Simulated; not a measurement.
Breaking the C1–H3 bond in CH2O (SMILES C=O) (multiplicity 1 held, fragments rigid). Energies count from the point at 1.108 Å.
Geometry at that point (charge 0, multiplicity 1):
```xyz
4

C     -0.517     0.098     0.000
O      0.661    -0.126    -0.001
H     -1.269    -0.714     0.001
H     -0.919     1.130     0.001
```

Restricted levels (R-, RO-) in cc, def2 and unpolarised 6-31G sets keep to the state of the molecule at rest. Unrestricted levels (U-) break spin symmetry where that is lower. Active spaces are followed from a long bond inwards. Of the coupled-cluster curves, these end over 12 kcal/mol above U-CCSD(T), on another limit or by the restricted method's failure: R-CCSD/cc-pVDZ. Curves can end on different states.

Cores are frozen in the correlated methods.

The values were computed with an electronic-structure code (Gaussian orbitals). Values without a source in brackets are computed.

Energies in kcal/mol.

```
R (Å)  R-MP2/cc-pVDZ  U-SCS-MP2/cc-pVDZ  R-CCSD/cc-pVDZ  FIC-MRCISD+Q on CASSCF(2,2)/cc-pVDZ
-----  -------------  -----------------  --------------  -----------------------------------
0.886           31.0               31.2            31.2                                 31.3
0.997            6.6                6.7             6.7                                  6.8
1.108            0.0                0.0             0.0                                  0.0
1.218            2.9                2.8             2.8                                  2.6
1.329           10.6               10.5            10.4                                 10.0
1.495           25.7               25.5            25.2                                 24.3
1.661           41.3               45.2            40.5                                 38.8
1.938           64.6               74.9            62.7                                 58.9
2.215           83.1               84.2            79.3                                 72.8
2.547           99.2               87.9            92.9                                 82.5
2.990          111.8               89.3           103.0                                 88.0
3.544          115.6               89.8           108.7                                 90.0
```

Doubts at one or more of the structures used: a restricted determinant that unrestricted orbitals would lower (R-MP2/cc-pVDZ, R-CCSD/cc-pVDZ); a spin-contaminated determinant (U-SCS-MP2/cc-pVDZ); other coupled-cluster roots lie near (R-CCSD/cc-pVDZ); T1 above 0.05 (R-CCSD/cc-pVDZ).

The program is an electronic-structure code.
